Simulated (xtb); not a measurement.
hydrogen peroxide (H$_{2}$O$_{2}$), singlet, at a GFN2-xTB geometry. Base run: GFN1-xTB (xtb).

xtb was given this input:
```
$ xtb mol.xyz --gfn 1 --chrg 0 --uhf 0 --json

# file mol.xyz
4

O     -0.02311961     0.70996455    -0.01256427
O      0.02311961    -0.70996455     0.01256427
H      0.91389752     0.94248526    -0.03262698
H     -0.91389752    -0.94248526     0.03262698
```

Each row names what was changed in the base input (with any setting that the change needs).

```
change                         ΔE vs base (kcal/mol)  SCF cycles
-----------------------------  ---------------------  ----------
base                                           0.000           6
charge = -1; multiplicity = 2                   8.66           8
charge = 0; multiplicity = 3                   197.3           6
charge = 1; multiplicity = 2                   423.0           6
charge = 1; multiplicity = 4                   669.3           8
charge = 2; multiplicity = 1                  1109.5           6
charge = 0; multiplicity = 5                   492.7           8
```

All states are at the same geometry, so the differences are vertical. In GFN-xTB differences between charges lack an empirical shift and aren't ionisation energies, and spin states lack spin polarisation.
